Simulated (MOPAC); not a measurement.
# CHF2 (difluoromethyl radical): RM1

What is the adiabatic ionisation energy of CHF2 (difluoromethyl radical) at RM1? 

Program for the calculation: MOPAC 23.2.5.

13 further runs of the same task are left out: 13 set aside as unsound or not needed.

## Step 1: The system as given

CHF2: 4 atoms, total charge 0, spin state doublet. As SMILES, `F[CH]F`. All atoms were displaced at random from a relaxed shape. The run starts from this shape.

Bond lengths: F1–C2 1.337 Å, C2–F3 1.333 Å, C2–H4 1.076 Å. Angles: F1–C2–F3 110.5°, F1–C2–H4 114.1°, F3–C2–H4 115.7°.

## Step 2: A structure relaxation at RM1

Input file chf2.mop:

```
RM1 GRADIENTS DOUBLET GNORM=0.02 PRECISE CYCLES=300 UHF DISP AUX(PRECISION=9) THREADS=1
CHF2

F     -1.214377     0.266005    -0.144550
C      0.051427     0.075083     0.240719
F      0.436173    -1.173744    -0.024300
H      0.729068     0.849500    -0.075208
```

On the command line:

```sh
$ mopac chf2.mop
```

chf2.out:

```text
MOPAC v23.2.5
RM1 CALCULATION RESULTS
[...]
 *  GNORM      - EXIT WHEN GRADIENT NORM DROPS BELOW 0.020
[...]
           Empirical Formula: C H F2  =     4 atoms
      MOLECULAR POINT GROUP   :   Cs
[...]
 CYCLE:     1 TIME:   0.004 TIME LEFT:  2.00D  GRAD.:    90.835 HEAT: -78.88036
[...]
 CYCLE:    13 TIME:   0.004 TIME LEFT:  2.00D  GRAD.:     0.014 HEAT: -82.67971
[...]
     SCF FIELD WAS ACHIEVED
[...]
                              SUM =        -82.67971 KCAL/MOL = FINAL HEAT OF FORMATION
          TOTAL ENERGY            =      -1113.91290 EV
          ELECTRONIC ENERGY       =      -2063.69752 EV
          CORE-CORE REPULSION     =        949.78462 EV
          COSMO AREA              =         70.00 SQUARE ANGSTROMS
          COSMO VOLUME            =         51.40 CUBIC ANGSTROMS
          GRADIENT NORM           =          0.01415          =       0.00707 PER ATOM
          IONIZATION POTENTIAL    =          9.783068 EV
          ALPHA SOMO LUMO (EV)    =         -9.783  2.408
          BETA  SOMO LUMO (EV)    =        -14.819  0.611
          NO. OF ALPHA ELECTRONS  =         10
          NO. OF BETA  ELECTRONS  =          9
          MOLECULAR WEIGHT        =         51.0157         POINT GROUP:  Cs
[...]
                             CARTESIAN COORDINATES
   1    F       -1.205309232     0.231066082    -0.123939205
   2    C        0.068228048     0.092036059     0.154845768
   3    F        0.400800587    -1.165811163    -0.006924681
   4    H        0.785273680     0.908226277     0.056312769
           Empirical Formula: C H F2  =     4 atoms
      MOLECULAR POINT GROUP   :   Cs
[...]
              NET ATOMIC CHARGES AND DIPOLE CONTRIBUTIONS
  ATOM NO.   TYPE          CHARGE      No. of ELECS.   s-Pop       p-Pop
    1          F          -0.163332        7.1633     1.90491     5.25842
    2          C           0.161769        3.8382     1.22785     2.61038
    3          F          -0.163334        7.1633     1.90491     5.25842
    4          H           0.164897        0.8351     0.83510
 DIPOLE           X         Y         Z       TOTAL
 POINT-CHG.     1.306     1.524     0.268     2.025
 HYBRID        -0.071    -0.120    -0.462     0.482
 SUM            1.235     1.404    -0.194     1.880
[...]
                    (S**2)  =    0.752180
[...]
 * JOB ENDED NORMALLY *
[...]
```

It took 0.08 s on 1 thread of Arm Neoverse N1, shared host.

Steps, from the record of the run:

| step | energy from the first frame kept (eV) | largest force (eV/Å) |
| --- | --- | --- |
| 0 | 0.0000 | 2.5255 |
| 1 | -0.0446 | 2.4661 |
| 2 | -0.1038 | 1.5342 |
| 3 | -0.1140 | 1.8535 |
| 4 | -0.1506 | 0.4253 |
| 5 | -0.1631 | 0.2993 |
| 6 | -0.1643 | 0.1030 |
| 7 | -0.1646 | 0.0398 |
| 8 | -0.1647 | 0.0333 |
| 9 | -0.1647 | 0.0168 |
| 10 | -0.1648 | 0.0055 |
| 11 | -0.1648 | 0.0010 |
| 12 | -0.1648 | 0.0005 |

After the run. Bond lengths: F1–C2 1.311 Å, C2–F3 1.311 Å, C2–H4 1.091 Å. Angles: F1–C2–F3 108.8°, F1–C2–H4 122.7°, F3–C2–H4 122.7°.

## Step 3: The singlet cation: a structure relaxation at RM1

Input file run.mop:

```
RM1 CHARGE=1 CYCLES=300 DISP GNORM=0.05 AUX(PRECISION=6) T=10M THREADS=1


F     -1.205309 +1     0.231066 +1    -0.123939 +1
C      0.068228 +1     0.092036 +1     0.154846 +1
F      0.400801 +1    -1.165811 +1    -0.006925 +1
H      0.785274 +1     0.908226 +1     0.056313 +1
```

On the command line:

```sh
$ mopac run.mop
```

run.out (excerpt; [...] marks lines left out):

```text
MOPAC v23.2.5
RM1 CALCULATION RESULTS
[...]
 *  GNORM      - EXIT WHEN GRADIENT NORM DROPS BELOW 0.050
[...]
           Empirical Formula: C H F2  =     4 atoms
      MOLECULAR POINT GROUP   :   Cs
[...]
 CYCLE:     1 TIME:   0.004 TIME LEFT: 10.00M  GRAD.:   146.910 HEAT:  139.3839
[...]
 CYCLE:    12 TIME:   0.000 TIME LEFT: 10.00M  GRAD.:     0.045 HEAT:  132.1728
[...]
     SCF FIELD WAS ACHIEVED
[...]
                              SUM =        132.17283 KCAL/MOL = FINAL HEAT OF FORMATION
          TOTAL ENERGY            =      -1104.59601 EV
          ELECTRONIC ENERGY       =      -2063.98067 EV
          CORE-CORE REPULSION     =        959.38466 EV
          COSMO AREA              =         69.46 SQUARE ANGSTROMS
          COSMO VOLUME            =         50.90 CUBIC ANGSTROMS
          GRADIENT NORM           =          0.04488          =       0.02244 PER ATOM
          IONIZATION POTENTIAL    =         23.322128 EV
          HOMO LUMO ENERGIES (EV) =        -23.322 -9.048
          NO. OF FILLED LEVELS    =          9
          MOLECULAR WEIGHT        =         51.0157         POINT GROUP:  C2v
[...]
                             CARTESIAN COORDINATES
   1    F       -1.198132686     0.224059483    -0.097811333
   2    C        0.067563466     0.082549670     0.050995725
   3    F        0.390690840    -1.157882899     0.018233285
   4    H        0.800305610     0.936972425     0.192149381
           Empirical Formula: C H F2  =     4 atoms
      MOLECULAR POINT GROUP   :   C2v
[...]
              NET ATOMIC CHARGES AND DIPOLE CONTRIBUTIONS
  ATOM NO.   TYPE          CHARGE      No. of ELECS.   s-Pop       p-Pop
    1          F          -0.017165        7.0172     1.90215     5.11502
    2          C           0.737209        3.2628     1.26186     2.00093
    3          F          -0.017155        7.0172     1.90215     5.11500
    4          H           0.297111        0.7029     0.70289
 DIPOLE           X         Y         Z       TOTAL
 POINT-CHG.     2.740     3.194     0.528     4.241
 HYBRID        -0.239    -0.278    -0.046     0.370
 SUM            2.501     2.916     0.482     3.872
[...]
 * JOB ENDED NORMALLY *
[...]
```

Run time: 0.06 s. Hardware: 1 thread of Arm Neoverse N1, shared host.

Steps, from the record of the run:

```
step  energy from the first frame kept (eV)  largest force (eV/Å)
   0                                 0.0000                4.8955
   1                                -0.1414                2.2770
   2                                -0.2539                1.8082
   3                                -0.2722                2.3436
   4                                -0.3122                0.1518
   5                                -0.3126                0.0448
   6                                -0.3127                0.0135
   7                                -0.3127                0.0032
   8                                -0.3127                0.0025
   9                                -0.3127                0.0020
  10                                -0.3127                0.0015
  11                                -0.3127                0.0013
```

After the run. Bond lengths: F1–C2 1.282 Å, C2–F3 1.282 Å, C2–H4 1.134 Å. Angles: F1–C2–F3 110.6°, F1–C2–H4 124.7°, F3–C2–H4 124.7°.

## Step 4: Summary of results

Level: RM1.

| quantity | value |
| --- | --- |
| run 1, RM1: total energy at the end | -40.93554 Eh |
| run 1, RM1: dipole moment | 1.88 D |
| run 1, RM1: HOMO energy (over α and β) | -9.78 eV |
| run 1, RM1: LUMO energy (over α and β) | 0.61 eV |
| run 1, RM1: heat of formation | -82.7 kcal/mol |
| run 1, RM1: ⟨S²⟩ | 0.752 |
| singlet cation: total energy at the end | -40.59315 Eh |
| singlet cation: HOMO energy | -23.32 eV |
| singlet cation: LUMO energy | -9.05 eV |
| singlet cation: HOMO–LUMO gap | 14.27 eV |
| singlet cation: heat of formation | 132.2 kcal/mol |
| adiabatic ionisation energy (to the singlet cation, no zero-point term) | 9.317 eV |

The adiabatic ionisation energy (to the singlet cation, no zero-point term) is 9.32 eV (215 kcal/mol). The optimisation (run 1, RM1) took 12 steps and changed the energy by -0.165 eV. The optimisation (singlet cation) took 11 steps and changed the energy by -0.313 eV.
